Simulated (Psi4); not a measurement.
# HF/d-aug-cc-pVTZ (density fitting, sweep point 10) run of [HF2]− (SMILES F[H-]F), part 2 of 2

Psi4 1.11.

### Step 3. Doublet neutral HF2 at the same level

Input file f2h.in:

```
memory 1600 MB

molecule molecule1 {
  0 2
  F     -1.83908146     0.65082168    -0.92785553
  H      0.00000000     0.00000000     0.00000000
  F      1.83908146    -0.65082168     0.92785553
  units bohr
  symmetry c1
}

set reference uhf
set puream true
set scf_type df
set maxiter 150

energy("scf/d-aug-cc-pVTZ")
```

Run with:

```sh
$ psi4 -n 1 f2h.in f2h.out
```

f2h.out:

```text
Psi4 1.11 release

   => Loading Basis Set <=

    Name: D-AUG-CC-PVTZ
    Role: ORBITAL
    Keyword: BASIS

         ---------------------------------------------------------
                                   SCF
                              UHF Reference
                        1 Threads,   1525 MiB Core
         ---------------------------------------------------------

  ==> Geometry <==

    Molecular point group: c1
    Full point group: D_inf_h

    Geometry (in Bohr), charge = 0, multiplicity = 2:

       Center              X                  Y                   Z               Mass
    ------------   -----------------  -----------------  -----------------  -----------------
         F           -2.160255855269     0.000000000000     0.000000000000    18.998403162730
         H            0.000000000000     0.000000000000     0.000000000000     1.007825032230
         F            2.160255855269    -0.000000000000    -0.000000000000    18.998403162730

  Running in c1 symmetry.

  Rotational constants: A = ************  B =      0.33950  C =      0.33950 [cm^-1]
  Rotational constants: A = ************  B =  10177.88306  C =  10177.88306 [MHz]
  Nuclear repulsion =   27.080125651462279

  Charge       = 0
  Multiplicity = 2
  Electrons    = 19
  Nalpha       = 10
  Nbeta        = 9

  ==> Algorithm <==

  SCF Algorithm Type is DF.
  DIIS enabled.
  MOM disabled.
  Fractional occupation disabled.
  Guess Type is SAD.
  Energy threshold   = 1.00e-06
  Density threshold  = 1.00e-06
  Integral threshold = 1.00e-12

  ==> Primary Basis <==

  Basis Set: D-AUG-CC-PVTZ
    Blend: D-AUG-CC-PVTZ
    Number of shells: 48
    Number of basis functions: 156
    Number of Cartesian functions: 185
    Spherical Harmonics?: true
    Max angular momentum: 3

   => Loading Basis Set <=

    Name: (D-AUG-CC-PVTZ AUX)
    Role: JKFIT
    Keyword: DF_BASIS_SCF

  ==> Integral Setup <==

  DFHelper Memory: AOs need 0.036 GiB; user supplied 1.118 GiB.
  SCF_SUBTYPE=INCORE selected. In-core MEM_DF algorithm will be used.
  Using in-core AOs.

  ==> MemDFJK: Density-Fitted J/K Matrices <==

    J tasked:                   Yes
    K tasked:                   Yes
    wK tasked:                   No
    Memory [MiB]:              1144
    Algorithm:                 Core
    Schwarz Cutoff:           1E-12
    Mask sparsity (%):       0.0575
    Fitting Condition:        1E-10

   => Auxiliary Basis Set <=

  Basis Set: (D-AUG-CC-PVTZ AUX)
    Blend: DEF2-UNIVERSAL-JKFIT
    Number of shells: 56
    Number of basis functions: 172
    Number of Cartesian functions: 206
    Spherical Harmonics?: true
    Max angular momentum: 4

  Minimum eigenvalue in the overlap matrix is 3.0906828490E-05.
  Reciprocal condition number of the overlap matrix is 4.2601512508E-06.
    Using symmetric orthogonalization.

  ==> Pre-Iterations <==

  SCF Guess: Superposition of Atomic Densities via on-the-fly atomic UHF (no occupation information).

   -------------------------
    Irrep   Nso     Nmo
   -------------------------
     A        156     156
   -------------------------
    Total     156     156
   -------------------------

  ==> Iterations <==

                           Total Energy        Delta E     RMS |[F,P]|

   @DF-UHF iter SAD:  -198.60387601088439   -1.98604e+02   0.00000e+00
   @DF-UHF iter   1:  -199.34296554538227   -7.39090e-01   1.76442e-03 ADIIS/DIIS
   @DF-UHF iter   2:  -199.38630098431051   -4.33354e-02   8.22094e-04 ADIIS/DIIS
   @DF-UHF iter   3:  -199.39406239150156   -7.76141e-03   3.57065e-04 ADIIS/DIIS
   @DF-UHF iter   4:  -199.39727999941806   -3.21761e-03   1.33799e-04 ADIIS/DIIS
   @DF-UHF iter   5:  -199.39781715143323   -5.37152e-04   3.75550e-05 DIIS
   @DF-UHF iter   6:  -199.39785245329580   -3.53019e-05   8.53162e-06 DIIS
   @DF-UHF iter   7:  -199.39785403741590   -1.58412e-06   2.12488e-06 DIIS
   @DF-UHF iter   8:  -199.39785415149817   -1.14082e-07   5.54375e-07 DIIS
  Energy and wave function converged.

  ==> Post-Iterations <==

   @Spin Contamination Metric:   8.500777936E-02
   @S^2 Expected:                7.500000000E-01
   @S^2 Observed:                8.350077794E-01
   @S   Expected:                5.000000000E-01
   @S   Observed:                5.000000000E-01

    Orbital Energies [Eh]
    ---------------------

    Alpha Occupied:

       1A    -26.404204     2A    -26.404186     3A     -1.698626
       4A     -1.658636     5A     -0.920454     6A     -0.781041
       7A     -0.741397     8A     -0.741397     9A     -0.721854
      10A     -0.721854

    Alpha Virtual:

      11A      0.008855    12A      0.031357    13A      0.036519
      14A      0.036519    15A      0.042786    16A      0.061779
      17A      0.061779    18A      0.061952    19A      0.106716
      20A      0.110313    21A      0.110313    22A      0.116808
      23A      0.129644    24A      0.172584    25A      0.172584
      26A      0.176072    27A      0.202906    28A      0.202906
      29A      0.251519    30A      0.251519    31A      0.272845
      32A      0.305657    33A      0.344824    34A      0.354398
      35A      0.354398    36A      0.360030    37A      0.377217
      38A      0.377217    39A      0.405845    40A      0.405845
      41A      0.439386    42A      0.439386    43A      0.448774
      44A      0.541990    45A      0.541990    46A      0.566842
      47A      0.566842    48A      0.611468    49A      0.627238
      50A      0.644620    51A      0.720029    52A      0.933124
      53A      0.933124    54A      0.967383    55A      0.967383
      56A      1.080851    57A      1.080851    58A      1.107487
      59A      1.107487    60A      1.129620    61A      1.129620
      62A      1.170511    63A      1.174691    64A      1.174691
      65A      1.190034    66A      1.190034    67A      1.194613
      68A      1.194613    69A      1.275670    70A      1.282602
      71A      1.287602    72A      1.287602    73A      1.387332
      74A      1.387332    75A      1.416139    76A      1.416139
      77A      1.461870    78A      1.470259    79A      1.493166
      80A      1.706171    81A      1.706171    82A      1.737253
      83A      1.759993    84A      1.759993    85A      2.124322
      86A      2.153274    87A      2.153274    88A      2.250217
      89A      2.250217    90A      2.945176    91A      2.945176
      92A      3.006157    93A      3.006157    94A      3.064282
      95A      3.104893    96A      3.104893    97A      3.136732
      98A      3.191867    99A      3.193486   100A      3.193486
     101A      3.295821   102A      3.295821   103A      3.434159
     104A      3.434159   105A      3.477349   106A      3.477349
     107A      3.504113   108A      3.504113   109A      3.600929
     110A      3.600929   111A      3.657402   112A      3.809733
     113A      3.915439   114A      3.915439   115A      3.991705
     116A      4.418000   117A      4.418000   118A      4.516282
     119A      4.822979   120A      4.822979   121A      5.075930
     122A      5.330806   123A      5.599616   124A      5.599616
     125A      5.690754   126A      5.690754   127A      6.211703
     128A      6.211703   129A      7.024491   130A      8.030737
     131A      9.157270   132A      9.157270   133A      9.183465
     134A      9.183465   135A      9.185120   136A      9.185120
     137A      9.224859   138A      9.224859   139A      9.277109
     140A      9.277109   141A      9.283141   142A      9.283141
     143A      9.348132   144A      9.365861   145A      9.365861
     146A      9.462260   147A      9.462260   148A      9.481729
     149A      9.481729   150A      9.759583   151A      9.813876
     152A      9.813876   153A     10.185943   154A     10.530444
     155A     16.469506   156A     16.678481

    Beta Occupied:

       1A    -26.371595     2A    -26.371563     3A     -1.586019
       4A     -1.529480     5A     -0.709345     6A     -0.709345
       7A     -0.686942     8A     -0.686942     9A     -0.641185

    Beta Virtual:

      10A     -0.087253    11A      0.008886    12A      0.032481
      13A      0.036581    14A      0.036581    15A      0.042904
      16A      0.061816    17A      0.061816    18A      0.062475
      19A      0.110494    20A      0.110494    21A      0.110855
      22A      0.117295    23A      0.129865    24A      0.172387
      25A      0.172387    26A      0.180623    27A      0.203363
      28A      0.203363    29A      0.252483    30A      0.252483
      31A      0.282269    32A      0.306822    33A      0.345998
      34A      0.352581    35A      0.352581    36A      0.373812
      37A      0.376877    38A      0.376877    39A      0.407304
      40A      0.407304    41A      0.438415    42A      0.438415
      43A      0.482742    44A      0.542708    45A      0.542708
      46A      0.565391    47A      0.565391    48A      0.626632
      49A      0.628050    50A      0.698376    51A      0.730245
      52A      0.929442    53A      0.929442    54A      0.963289
      55A      0.963289    56A      1.080148    57A      1.080148
      58A      1.106031    59A      1.106031    60A      1.133732
      61A      1.133732    62A      1.182747    63A      1.188328
      64A      1.188328    65A      1.189829    66A      1.189829
      67A      1.193936    68A      1.193936    69A      1.268900
      70A      1.283688    71A      1.290550    72A      1.290550
      73A      1.387493    74A      1.387493    75A      1.419166
      76A      1.419166    77A      1.493900    78A      1.513393
      79A      1.518039    80A      1.710002    81A      1.710002
      82A      1.751282    83A      1.758808    84A      1.758808
      85A      2.145705    86A      2.145705    87A      2.183075
      88A      2.261514    89A      2.261514    90A      2.996650
      91A      2.996650    92A      3.012146    93A      3.012146
      94A      3.072004    95A      3.110310    96A      3.110310
      97A      3.199052    98A      3.237882    99A      3.237882
     100A      3.242701   101A      3.298189   102A      3.298189
     103A      3.433513   104A      3.433513   105A      3.476772
     106A      3.476772   107A      3.512861   108A      3.512861
     109A      3.616087   110A      3.616087   111A      3.676898
     112A      3.831739   113A      3.927483   114A      3.927483
     115A      4.034987   116A      4.410423   117A      4.410423
     118A      4.519556   119A      4.809483   120A      4.809483
     121A      5.145057   122A      5.356302   123A      5.613409
     124A      5.613409   125A      5.692375   126A      5.692375
     127A      6.229228   128A      6.229228   129A      7.089341
     130A      8.070084   131A      9.159764   132A      9.159764
     133A      9.187583   134A      9.187583   135A      9.207682
     136A      9.207682   137A      9.247768   138A      9.247768
     139A      9.320227   140A      9.320227   141A      9.328753
     142A      9.328753   143A      9.377792   144A      9.377792
     145A      9.393336   146A      9.494458   147A      9.494458
     148A      9.515609   149A      9.515609   150A      9.846253
     151A      9.875999   152A      9.875999   153A     10.263295
     154A     10.572082   155A     16.490296   156A     16.698217

    Final Occupation by Irrep:
              A
    DOCC [     9 ]
    SOCC [     1 ]
    NA   [    10 ]
    NB   [     9 ]

  @DF-UHF Final Energy:  -199.39785415149817

   => Energetics <=

    Nuclear Repulsion Energy =             27.0801256514622786
    One-Electron Energy =                -332.8698843653365884
    Two-Electron Energy =                 106.3919045623761832
    Total Energy =                       -199.3978541514981657

  UHF NO Occupations:
  HONO-2 :    8  A 1.9993869
  HONO-1 :    9  A 1.9585838
  HONO-0 :   10  A 1.0000000
  LUNO+0 :   11  A 0.0414162
  LUNO+1 :   12  A 0.0006131
  LUNO+2 :   13  A 0.0005424
  LUNO+3 :   14  A 0.0002409

Computation Completed

Properties will be evaluated at   0.000000,   0.000000,   0.000000 [a0]

Properties computed using the SCF density matrix

 Multipole Moments:

 ------------------------------------------------------------------------------------
     Multipole            Electronic (a.u.)      Nuclear  (a.u.)        Total (a.u.)
 ------------------------------------------------------------------------------------

 L = 1.  Multiply by 2.5417464519 to convert [e a0] to [Debye]
 Dipole X            :          0.0000000            0.0000000            0.0000000
 Dipole Y            :          0.0000000            0.0000000            0.0000000
 Dipole Z            :          0.0000000            0.0000000            0.0000000
 Magnitude           :                                                    0.0000000

 ------------------------------------------------------------------------------------

	total time  =          2 seconds =       0.03 minutes

    Psi4 run time: 0:00:01.36
```

It took 2.7 s on 1 thread of Intel Xeon Platinum 8259CL at 2.50GHz (Skylake/Cascade Lake), shared host; peak memory 0.23 GiB.

### Step 4. What came out

This closing draws on all 2 parts.

Level: HF/d-aug-cc-pVTZ (density fitting, sweep point 10).

| quantity | value |
| --- | --- |
| singlet [HF2]−: total energy | -199.57759 Eh |
| singlet [HF2]−: HOMO energy | -7.72 eV |
| singlet [HF2]−: LUMO energy | 2.27 eV |
| singlet [HF2]−: HOMO–LUMO gap (to an unbound level, set by the basis) | 9.99 eV |
| doublet neutral HF2: total energy | -199.39785 Eh |
| doublet neutral HF2: dipole moment | 0.00 D |
| doublet neutral HF2: HOMO energy (highest over α and β) | -17.45 eV |
| doublet neutral HF2: LUMO energy (lowest over α and β) | -2.37 eV |
| doublet neutral HF2: ⟨S²⟩ | 0.835 |
| vertical detachment energy (to the doublet neutral) | 4.891 eV |

**Reading.** The vertical ionisation energy comes to 4.89 eV (472 kJ/mol). −ε(HOMO) before ionisation, 7.72 eV, is 2.83 eV above this ionisation energy.
